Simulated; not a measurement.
in.yaml

```yaml
crystal:
  periodic: [false, false, false]
  atoms:
    - {symbol: Al, position_ang: [0.000000, 0.000000, 1.586946]}
    - {symbol: O, position_ang: [0.000000, 0.000000, -0.146400]}
    - {symbol: O, position_ang: [0.000000, 0.000000, -1.440545]}
basis:
  gaussian: {orbitals: cc-pVDZ}
total_charge: 1
correlation: {active_space: {ras: {orbitals: [7, 0, 32], electrons: 14, max_holes: 2, max_particles: 2}, fixed_orbitals: true}}
scf: {lower_state_search: off}
```

```sh
$ dft run in.yaml --threads 1 --pin off --events-out ev --progress --plain --max-ram 2393MiB
```

Log:

```
these checks for a lower state are left out or cut short: stability, starts, cluster_reference, orbital_swaps, neighbouring_geometries, increment
442 factors; integrals over basis functions are off by at most 1.1e-3 eV
mean field evaluation 1: about -10623.5815 eV, gradient 7.1e1 eV
mean field evaluation 2: about -10623.5851 eV, gradient 7.2e1 eV
mean field evaluation 4: about -10634.9380 eV, gradient 3.1e1 eV
mean field evaluation 8: about -10642.1972 eV, gradient 1.9e1 eV
mean field evaluation 16: about -10643.2303 eV, gradient 3.2e-4 eV
mean field -10643.23034368 eV, -391.1315008897 hartree, gradient 2.6e-6 eV, S^2 0.000000; 0 other end points of the search recorded, 0 dependent functions left out
reference -10643.23034368 eV, -391.1315008897 hartree; 14, 14 occupied and 32, 32 virtual orbitals, 442 factors
state -10653.84119238 eV, -391.5214423871 hartree
Total energy: -10653.84119238 eV, -391.5214423871 hartree
Checks for a lower state left out: stability, starts, cluster_reference, orbital_swaps, neighbouring_geometries, increment
```

Natural occupations: 1.9880 1.9832 1.9811 1.9738 1.9601 1.9523 1.9229 0.0799 0.0399 0.0186 0.0173 0.0116 0.0114 0.0082 0.0056 0.0054 0.0043 0.0042 0.0039 0.0037 0.0034 0.0032 0.0029 0.0025.

Ran on 1 thread of Arm Neoverse V1, shared host: 1.5 s wall, 0.25 GiB peak host memory.
